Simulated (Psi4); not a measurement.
# wB97X-V/def2-TZVPPD run of AlH3 (SMILES [AlH3])

Aim: the vertical singlet–triplet gap of AlH3 at wB97X-V/def2-TZVPPD, from 2 runs. The job is set up through an ASE script.

The calculation is run with Psi4 1.11.

## 1. The molecule

The species is AlH3 (4 atoms), meant as a singlet with charge 0. As SMILES, `[AlH3]`. The shape is that of a PBE0-D4/def2-TZVP optimisation.

Bond lengths: Al1–H2 1.586 Å, Al1–H3 1.586 Å, Al1–H4 1.586 Å. Angles: H2–Al1–H3 120.0°, H2–Al1–H4 120.0°, H3–Al1–H4 120.0°.

## 2. A single-point energy at wB97X-V/def2-TZVPPD

File run.py:

```python
import numpy as np
from ase.calculators.psi4 import Psi4
from ase import Atoms

a = Atoms(['Al', 'H', 'H', 'H'], positions=[
    [0.013700, -0.014800, -0.005100],
    [0.633200, 0.670900, 1.283600],
    [-1.340800, -0.832000, 0.105100],
    [0.749400, 0.115700, -1.403900],
])
calc = Psi4(atoms=a, method='wb97x-v', basis='def2-TZVPPD', memory='2200MB', num_threads=1, charge=0, multiplicity=1, label='calc', reference='rks')
calc.psi4.set_options({'puream': True, 'e_convergence': 1e-09, 'd_convergence': 1e-08, 'scf_type': 'pk', 'dft_radial_points': 99, 'dft_spherical_points': 590})
a.calc = calc

print(f'energy: {a.get_potential_energy():.6f} eV')
```

Run with:

```console
$ python run.py
```

calc.dat:

```text
[...]
  Running in c1 symmetry.
[...]
  Nuclear repulsion =   13.592190814956911
[...]
  Multiplicity = 1
[...]
  Nalpha       = 8
  Nbeta        = 8
[...]
    Number of basis functions: 99
[...]
   @RKS iter   1:  -244.15438536058153   -5.90226e-01   1.78610e-03 DIIS/ADIIS
[...]
   @RKS iter   8:  -244.16172330444337   -1.10276e-11   1.71572e-09 DIIS
[...]
    Orbital Energies [Eh]
    ---------------------
    Doubly Occupied:
       1A    -56.059258     2A     -4.247141     3A     -2.797498
       4A     -2.787596     5A     -2.787596     6A     -0.535377
       7A     -0.405928     8A     -0.405916
[...]
  @RKS Final Energy:  -244.16172330444337
   => Energetics <=
    Nuclear Repulsion Energy =             13.5921908149569113
    One-Electron Energy =                -365.6903320826195340
    Two-Electron Energy =                 122.3268762665261704
    DFT Exchange-Correlation Energy =     -14.4588140262557054
    Empirical Dispersion Energy =           0.0000000000000000
    VV10 Nonlocal Energy =                  0.0683557229488362
    Total Energy =                       -244.1617233044433419
[...]
 Multipole Moments:
 ------------------------------------------------------------------------------------
     Multipole            Electronic (a.u.)      Nuclear  (a.u.)        Total (a.u.)
 ------------------------------------------------------------------------------------
 L = 1.  Multiply by 2.5417464519 to convert [e a0] to [Debye]
 Dipole X            :         -0.0010454            0.0006119           -0.0004334
 Dipole Y            :          0.0014958           -0.0008742            0.0006216
 Dipole Z            :         -0.0001288            0.0000874           -0.0000414
 Magnitude           :                                                    0.0007590
[...]
```

The script printed:

```text
energy: -6643.978905 eV
```

Wall time 50 s (1 thread of Intel Xeon Platinum 8259CL at 2.50GHz (Skylake/Cascade Lake), shared host); peak memory 1.1 GiB.

## 3. The triplet

File alh3.xyz:

```xyz
4
AlH3
Al     0.013700    -0.014800    -0.005100
H      0.633200     0.670900     1.283600
H     -1.340800    -0.832000     0.105100
H      0.749400     0.115700    -1.403900
```

File run_ase.py:

```python
import numpy as np
from ase.calculators.psi4 import Psi4
from ase.io import read

atoms = read('alh3.xyz')
calc = Psi4(atoms=atoms, method='wb97x-v', basis='def2-TZVPPD', memory='2200MB', num_threads=1, charge=0, multiplicity=3, label='alh3', reference='uks')
calc.psi4.set_options({'puream': True, 'e_convergence': 1e-09, 'd_convergence': 1e-08, 'scf_type': 'pk', 'dft_radial_points': 99, 'dft_spherical_points': 590, 'maxiter': 100})
atoms.calc = calc

print(f'energy: {atoms.get_potential_energy():.6f} eV')
```

Run with:

```console
$ python run_ase.py
```

alh3.dat:

```text
[...]
  Running in c1 symmetry.
[...]
  Nuclear repulsion =   13.592190814956911
[...]
  Multiplicity = 3
[...]
  Nalpha       = 9
  Nbeta        = 7
[...]
    Number of basis functions: 99
[...]
   @UKS iter   1:  -243.94448107567371   -3.80321e-01   2.04835e-03 DIIS/ADIIS
[...]
   @UKS iter  17:  -243.96424802688969   -3.29692e-11   6.07653e-09 DIIS
[...]
   @S^2 Observed:                2.006658974E+00
[...]
    Orbital Energies [Eh]
    ---------------------
    Alpha Occupied:
       1A    -56.063162     2A     -4.253274     3A     -2.801391
       4A     -2.798934     5A     -2.793445     6A     -0.626768
       7A     -0.494688     8A     -0.432621     9A     -0.218362
    Alpha Virtual:
      10A      0.042845    11A      0.057570    12A      0.075766
      13A      0.088819    14A      0.101228    15A      0.107831
      16A      0.121868    17A      0.142199    18A      0.162890
      19A      0.196599    20A      0.204863    21A      0.213781
      22A      0.238282    23A      0.257022    24A      0.267490
      25A      0.282854    26A      0.317232    27A      0.326956
[...]
  @UKS Final Energy:  -243.96424802688969
   => Energetics <=
    Nuclear Repulsion Energy =             13.5921908149569113
    One-Electron Energy =                -365.3008757987176978
    Two-Electron Energy =                 122.0703680397123350
    DFT Exchange-Correlation Energy =     -14.3935159533611738
    Empirical Dispersion Energy =           0.0000000000000000
    VV10 Nonlocal Energy =                  0.0675848705199267
    Total Energy =                       -243.9642480268897202
[...]
 Multipole Moments:
 ------------------------------------------------------------------------------------
     Multipole            Electronic (a.u.)      Nuclear  (a.u.)        Total (a.u.)
 ------------------------------------------------------------------------------------
 L = 1.  Multiply by 2.5417464519 to convert [e a0] to [Debye]
 Dipole X            :          0.2783052            0.0006119            0.2789171
 Dipole Y            :          0.0493404           -0.0008742            0.0484662
 Dipole Z            :         -0.5296479            0.0000874           -0.5295605
 Magnitude           :                                                    0.6004815
[...]
```

The script printed:

```text
energy: -6638.605329 eV
```

Wall time 1.7 min (1 thread of Intel Xeon Platinum 8259CL at 2.50GHz (Skylake/Cascade Lake), shared host); peak memory 1.1 GiB.

## 4. What came out

Level: wB97X-V/def2-TZVPPD.

| quantity | value |
| --- | --- |
| singlet: total energy | -244.16172 Eh |
| singlet: dipole moment | 0.00 D |
| singlet: HOMO energy | -11.05 eV |
| singlet: LUMO energy | 0.16 eV |
| singlet: HOMO–LUMO gap | 11.21 eV |
| triplet: total energy | -243.96425 Eh |
| triplet: dipole moment | 1.53 D |
| triplet: HOMO energy (highest over α and β) | -5.94 eV |
| triplet: LUMO energy (lowest over α and β) | -5.24 eV |
| triplet: ⟨S²⟩ | 2.007 |
| vertical energy of the triplet above the singlet | 5.374 eV |

At this shape the triplet lies 5.37 eV (124 kcal/mol) above the singlet.
